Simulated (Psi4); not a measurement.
# C2H2S (ethynethiol) at CCSD(T)/def2-SVPD

Aim: the vertical electron affinity of C2H2S (ethynethiol) at CCSD(T)/def2-SVPD, from 2 runs. 

The calculation is run with Psi4 1.11.

9 further runs of the same task are left out: 7 that didn't finish, 2 set aside as unsound or not needed.

## Step 1: The structure to begin with

C2H2S has 5 atoms, charge 0, and is taken as a singlet. SMILES: `C#CS`. The coordinates come from a PBE0-D4/def2-TZVP relaxation.

Bond lengths: C1–C2 1.204 Å, C2–S3 1.679 Å, C1–H4 1.064 Å, S3–H5 1.346 Å. Angles: C1–C2–S3 175.2°, C2–C1–H4 179.3°, C2–S3–H5 96.7°.

## Step 2: A single-point energy at CCSD(T)/def2-SVPD

c2h2s.inp

```
memory 1600 mb

molecule {
  0 1
  C     -1.196800    -0.342000     0.001900
  C      0.000700    -0.223700     0.026100
  S      1.678900    -0.197600     0.083400
  H     -2.256800    -0.433400    -0.021800
  H      1.823900     1.123100    -0.131000
  symmetry c1
  no_reorient
  no_com
}

set globals {
  reference       rhf
  puream          true
  e_convergence   1e-09
  d_convergence   1e-08
  scf_type        pk
  num_frozen_docc 7
}

energy("ccsd(t)/def2-SVPD")
```

Launch:

```sh
$ psi4 c2h2s.inp c2h2s.out -n 1
```

c2h2s.out:

```text
[...]
  Running in c1 symmetry.
[...]
  Nuclear repulsion =   78.999381575899974
[...]
  Multiplicity = 1
[...]
  Nalpha       = 15
  Nbeta        = 15
[...]
    Number of basis functions: 83
[...]
   @RHF iter   1:  -474.10511723049422   -5.45728e-01   3.60608e-03 ADIIS/DIIS
[...]
   @RHF iter  13:  -474.17302769269713   -1.59162e-12   3.29791e-09 DIIS
[...]
    Orbital Energies [Eh]
    ---------------------
    Doubly Occupied:
       1A    -91.971584     2A    -11.269372     3A    -11.250280
       4A     -9.002484     5A     -6.690867     6A     -6.689253
       7A     -6.687141     8A     -1.081705     9A     -0.976730
      10A     -0.731758    11A     -0.650854    12A     -0.545022
      13A     -0.484828    14A     -0.407323    15A     -0.352073
[...]
  @RHF Final Energy:  -474.17302769269713
   => Energetics <=
    Nuclear Repulsion Energy =             78.9993815758999745
    One-Electron Energy =                -808.7622680735995573
    Two-Electron Energy =                 255.5898588050024216
    Total Energy =                       -474.1730276926971328
[...]
 Multipole Moments:
 ------------------------------------------------------------------------------------
     Multipole            Electronic (a.u.)      Nuclear  (a.u.)        Total (a.u.)
 ------------------------------------------------------------------------------------
 L = 1.  Multiply by 2.5417464519 to convert [e a0] to [Debye]
 Dipole X            :        -36.5195322           36.3827081           -0.1368241
 Dipole Y            :         11.4195015          -11.0853224            0.3341791
 Dipole Z            :         -2.6109804            2.5503744           -0.0606061
 Magnitude           :                                                    0.3661552
[...]
      * MP2 total energy                      = -474.575231457169480
[...]
      * CCSD total energy                     = -474.600604011713415
[...]
      * CCSD(T) total energy                  = -474.619570803919146
[...]
```

Wall time 17 s (1 thread of Intel Xeon 6975P-C (Granite Rapids), shared host); peak memory 0.55 GiB.

## Step 3: The doublet anion, same level

c2h2s.xyz

```xyz
5
C2H2S
C     -1.196800    -0.342000     0.001900
C      0.000700    -0.223700     0.026100
S      1.678900    -0.197600     0.083400
H     -2.256800    -0.433400    -0.021800
H      1.823900     1.123100    -0.131000
```

job.py

```python
import psi4

psi4.set_memory(1600000000)
psi4.set_num_threads(1)
psi4.set_output_file('c2h2s.out', False)

with open('c2h2s.xyz') as f:
    atoms = ''.join(f.readlines()[2:])
mol = psi4.geometry('-1 2\n' + atoms + 'symmetry c1')

psi4.set_options({
    'basis': 'def2-SVPD',
    'reference': 'uhf',
    'puream': True,
    'e_convergence': 1e-09,
    'd_convergence': 1e-06,
    'scf_type': 'pk',
    'num_frozen_docc': 7,
    'maxiter': 150,
    'guess': 'sap',
    'orbital_optimizer_package': 'ooo',
})

e_tot = psi4.energy("ccsd(t)", molecule=mol)
print(f'ccsd(t) energy: {e_tot:.10f} Eh')
for k, v in sorted(psi4.core.scalar_variables().items()):
    print(f'{k:45s} {v:18.10f}')
```

Launch:

```sh
$ python job.py
```

c2h2s.out:

```text
[...]
  Running in c1 symmetry.
[...]
  Nuclear repulsion =   78.999381575899974
[...]
  Multiplicity = 2
[...]
  Nalpha       = 16
  Nbeta        = 15
[...]
    Number of basis functions: 83
[...]
   @UHF iter   1:  -472.01151224241733   -4.72012e+02   2.21265e-02 ADIIS+DIIS
[...]
   @UHF iter  85:  -474.10164606349565   -9.70317e-10   1.22990e-07 Converged
[...]
   @S^2 Observed:                7.521341759E-01
[...]
    Orbital Energies [Eh]
    ---------------------
    Alpha Occupied:
       1A    -91.781486     2A    -11.118938     3A    -11.089389
       4A     -8.815952     5A     -6.503177     6A     -6.501424
       7A     -6.499097     8A     -0.917540     9A     -0.815037
      10A     -0.581385    11A     -0.477311    12A     -0.371106
      13A     -0.321369    14A     -0.247776    15A     -0.184270
      16A      0.063246
    Alpha Virtual:
      17A      0.202148    18A      0.227567    19A      0.241654
      20A      0.244919    21A      0.290623    22A      0.319275
      23A      0.333070    24A      0.355060    25A      0.400791
[...]
  @UHF Final Energy:  -474.10164606349701
   => Energetics <=
    Nuclear Repulsion Energy =             78.9993815758999745
    One-Electron Energy =                -813.8520396981757585
    Two-Electron Energy =                 260.7510120587787696
    Total Energy =                       -474.1016460634970144
  UHF NO Occupations:
  HONO-2 :   14  A 1.9997692
  HONO-1 :   15  A 1.9995690
[...]
 Multipole Moments:
 ------------------------------------------------------------------------------------
     Multipole            Electronic (a.u.)      Nuclear  (a.u.)        Total (a.u.)
 ------------------------------------------------------------------------------------
 L = 1.  Multiply by 2.5417464519 to convert [e a0] to [Debye]
 Dipole X            :         -0.5003423           -1.6366175           -2.1369598
 Dipole Y            :         -3.0899990            1.0482953           -2.0417037
 Dipole Z            :          0.4956600           -0.2344416            0.2612184
 Magnitude           :                                                    2.9670501
[...]
      * MP2 total energy                      = -474.519198800407594
[...]
      * CCSD total energy                     = -474.544337936259183
[...]
      * CCSD(T) total energy                     = -474.565434443725337
```

Run time: 64 s. Hardware: 1 thread of Intel Xeon 6975P-C (Granite Rapids), shared host; peak memory 0.53 GiB.

## Step 4: Summary of results

At CCSD(T)/def2-SVPD, 7 core orbitals frozen:

```
                                                                 quantity          value
                                              singlet C2H2S: total energy  -474.61957 Eh
                       singlet C2H2S: HOMO energy (Hartree–Fock orbitals)       -9.58 eV
                       singlet C2H2S: LUMO energy (Hartree–Fock orbitals)        2.11 eV
                     singlet C2H2S: HOMO–LUMO gap (Hartree–Fock orbitals)       11.69 eV
               singlet C2H2S: correlation energy (7 core orbitals frozen)     -446.5 mEh
                                            singlet C2H2S: (T) correction     -18.97 mEh
                                             singlet C2H2S: T1 diagnostic          0.013
                                              doublet anion: total energy  -474.56543 Eh
doublet anion: HOMO energy (Hartree–Fock orbitals) (highest over α and β)        1.72 eV
 doublet anion: LUMO energy (Hartree–Fock orbitals) (lowest over α and β)        5.50 eV
               doublet anion: correlation energy (7 core orbitals frozen)     -463.8 mEh
                                            doublet anion: (T) correction     -21.10 mEh
                         doublet anion: ⟨S²⟩ of the reference determinant          0.752
                                             doublet anion: T1 diagnostic          0.067
                        vertical electron affinity (to the doublet anion)      -1.473 eV
```

The anion lies 1.47 eV (142 kJ/mol) above the neutral: the electron isn't bound at this level, and such a value depends on the basis. The triples (singlet C2H2S) make up 4.2 % of the correlation energy. The T1 diagnostic (doublet anion) of 0.067 is above the customary mark for such species, so a single reference may not serve. The triples (doublet anion) make up 4.5 % of the correlation energy. The HOMO (doublet anion) lies at positive energy, 1.72 eV: the electron is unbound at this level or held by a compact basis; values depend on the basis.
